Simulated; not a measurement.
Program: an electronic-structure code.

Input:

```yaml
crystal:
  periodic: [false, false, false]
  atoms:
    - { symbol: Si, position_ang: [-0.210027, 0.324435, -0.151071] }
    - { symbol: H, position_ang: [-0.39847, 0.383299, 1.320493] }
    - { symbol: H, position_ang: [1.226325, 0.176086, -0.496735] }
    - { symbol: H, position_ang: [-0.752464, 1.558947, -0.776358] }
    - { symbol: Cl, position_ang: [-1.273423, -1.294566, -0.919714] }
    - { symbol: "N", position_ang: [1.160112, -2.518741, 1.428166] }
    - { symbol: H, position_ang: [0.442757, -2.678392, 0.720882] }
    - { symbol: H, position_ang: [1.898853, -1.98018, 0.976099] }
    - { symbol: H, position_ang: [0.742438, -1.908391, 2.130438] }
basis:
  gaussian: { orbitals: def2-SVP }
hamiltonian:
  xc: b3lyp
  dispersion: d4
neb:
  order_check: false
  images: 9
  f_tol: 0.05
  max_iterations: 8
  final_atoms:
    - { symbol: Si, position_ang: [0.02021485, -0.47355138, -0.67687146] }
    - { symbol: H, position_ang: [1.01287098, -0.32721482, 3.62657774] }
    - { symbol: H, position_ang: [1.19640175, 0.41347245, -0.84850511] }
    - { symbol: H, position_ang: [-1.20968269, 0.25531099, -0.28220154] }
    - { symbol: Cl, position_ang: [-0.3664875, -1.31921736, -2.55580556] }
    - { symbol: "N", position_ang: [0.38690561, -1.61185791, 0.56264358] }
    - { symbol: H, position_ang: [-0.34584749, -2.20926213, 0.9359294] }
    - { symbol: H, position_ang: [1.27725458, -2.10213526, 0.55414864] }
    - { symbol: H, position_ang: [0.86447091, -0.56304758, 2.9162843] }
  initial_path:
    images:
      - { positions_ang: [[-0.210027, 0.324435, -0.151071], [-0.39847, 0.383299, 1.320493], [1.226325, 0.176086, -0.496735], [-0.752464, 1.558947, -0.776358], [-1.273423, -1.294566, -0.919714], [1.160112, -2.518741, 1.428166], [0.442757, -2.678392, 0.720882], [1.898853, -1.98018, 0.976099], [0.742438, -1.908391, 2.130438]] }
      - { positions_ang: [[-0.16731036, 0.26050867, -0.11951437], [-0.32158242, 0.30360332, 1.41969768], [1.25806297, 0.14319459, -0.49059591], [-0.73812633, 1.48731152, -0.71568358], [-1.21687366, -1.38093704, -0.8820596], [1.08570573, -2.38545837, 1.27501349], [0.40519294, -2.69251918, 0.67152612], [1.8617499, -1.9610126, 1.01657856], [0.66928225, -1.7121939, 2.05723761]] }
      - { positions_ang: [[-0.12459371, 0.19658234, -0.08795774], [-0.24469485, 0.22390763, 1.51890235], [1.28980093, 0.11030318, -0.48445682], [-0.72378867, 1.41567605, -0.65500916], [-1.16032433, -1.46730808, -0.84440521], [1.01129946, -2.25217574, 1.12186098], [0.36762888, -2.70664636, 0.62217024], [1.82464679, -1.9418452, 1.05705813], [0.5961265, -1.5159968, 1.98403722]] }
      - { positions_ang: [[-0.08187707, 0.13265601, -0.05640111], [-0.16780727, 0.14421195, 1.61810703], [1.3215389, 0.07741177, -0.47831773], [-0.709451, 1.34404057, -0.59433473], [-1.10377499, -1.55367912, -0.80675081], [0.93689319, -2.11889312, 0.96870847], [0.33006482, -2.72077355, 0.57281436], [1.78754369, -1.92267781, 1.09753769], [0.52297074, -1.3197997, 1.91083684]] }
      - { positions_ang: [[-0.03916043, 0.06872967, -0.02484448], [-0.0909197, 0.06451626, 1.71731171], [1.35327687, 0.04452035, -0.47217864], [-0.69511333, 1.2724051, -0.53366031], [-1.04722565, -1.64005016, -0.76909642], [0.86248692, -1.98561049, 0.81555596], [0.29250075, -2.73490073, 0.52345848], [1.75044059, -1.90351041, 1.13801726], [0.44981499, -1.1236026, 1.83763645]] }
      - { positions_ang: [[0.00355622, 0.00480334, 0.00671216], [-0.01403212, -0.01517942, 1.81651638], [1.38501483, 0.01162894, -0.46603955], [-0.68077567, 1.20076962, -0.47298589], [-0.99067632, -1.7264212, -0.73144202], [0.78808065, -1.85232786, 0.66240344], [0.25493669, -2.74902791, 0.4741026], [1.71333748, -1.88434301, 1.17849682], [0.37665924, -0.9274055, 1.76443606]] }
      - { positions_ang: [[0.00688794, -0.0908676, -0.13000457], [0.1913485, -0.0775865, 2.17852865], [1.34729222, 0.09199764, -0.54253266], [-0.78655707, 1.0116779, -0.43482902], [-0.86583855, -1.64498043, -1.09631473], [0.70784564, -1.80423387, 0.64245147], [0.13477986, -2.64107475, 0.56646796], [1.6261209, -1.92790146, 1.05362719], [0.47422157, -0.85453392, 1.99480571]] }
      - { positions_ang: [[0.01021967, -0.18653855, -0.26672129], [0.39672912, -0.13999358, 2.54054093], [1.3095696, 0.17236635, -0.61902577], [-0.89233848, 0.82258617, -0.39667215], [-0.74100079, -1.56353966, -1.46118744], [0.62761063, -1.75613988, 0.6224995], [0.01462302, -2.5331216, 0.65883332], [1.53890432, -1.97145991, 0.92875755], [0.57178391, -0.78166233, 2.22517536]] }
      - { positions_ang: [[0.0135514, -0.28220949, -0.40343802], [0.60210974, -0.20240066, 2.9025532], [1.27184698, 0.25273505, -0.69551889], [-0.99811988, 0.63349444, -0.35851528], [-0.61616303, -1.4820989, -1.82606014], [0.54737562, -1.70804589, 0.60254753], [-0.10553381, -2.42516844, 0.75119868], [1.45168774, -2.01501836, 0.80388791], [0.66934624, -0.70879075, 2.45554501]] }
      - { positions_ang: [[0.01688313, -0.37788043, -0.54015474], [0.80749036, -0.26480774, 3.26456547], [1.23412437, 0.33310375, -0.772012], [-1.10390129, 0.44440272, -0.32035841], [-0.49132527, -1.40065813, -2.19093285], [0.46714062, -1.6599519, 0.58259555], [-0.22569065, -2.31721529, 0.84356404], [1.36447116, -2.05857681, 0.67901828], [0.76690857, -0.63591916, 2.68591465]] }
      - { positions_ang: [[0.02021485, -0.47355138, -0.67687146], [1.01287098, -0.32721482, 3.62657774], [1.19640175, 0.41347245, -0.84850511], [-1.20968269, 0.25531099, -0.28220154], [-0.3664875, -1.31921736, -2.55580556], [0.38690561, -1.61185791, 0.56264358], [-0.34584749, -2.20926213, 0.9359294], [1.27725458, -2.10213526, 0.55414864], [0.86447091, -0.56304758, 2.9162843]] }
  n_images: 5
```

Launched with:

```bash
$ dft run input.yaml --threads 1 --pin off --max-ram 2048MiB --backend cpu --events-out ev --progress --plain --runs-dir out
```

Q: Does this input run?

A: The program refused the input.

```
Error: YAML parse error: error: line 46 column 3: unknown field `n_images`, expected one of images, spring, climbing, order_check, relax_end_points, f_tol, exx_force_gate, max_iterations, max_displacement, density_extrapolation, optimiser, initial_path, freeze_fraction, magnetization_jump, magnetization_bend, levels_near_fermi, parallel_images, constraints, final_atoms
  --> <input>:46:3
   |
44 |       - { positions_ang: [[0.01688313, -0.37788043, -0.54015474], […
45 |       - { positions_ang: [[0.02021485, -0.47355138, -0.67687146], […
46 |   n_images: 5
   |   ^ unknown field `n_images`, expected one of images, spring, climbing, order_check, relax_end_points, f_tol, exx_force_gate, max_iterations, max_displacement, density_extrapolation, optimiser, initial_path, freeze_fraction, magnetization_jump, magnetization_bend, levels_near_fermi, parallel_images, constraints, final_atoms
```

Time and hardware: the B3LYP-D4/def2-SVP path search behind this (9 atoms in its input) lasted 0.02 s of wall time on one thread of Arm Neoverse V2. The host was shared, so the time is rough. The program was a development build.
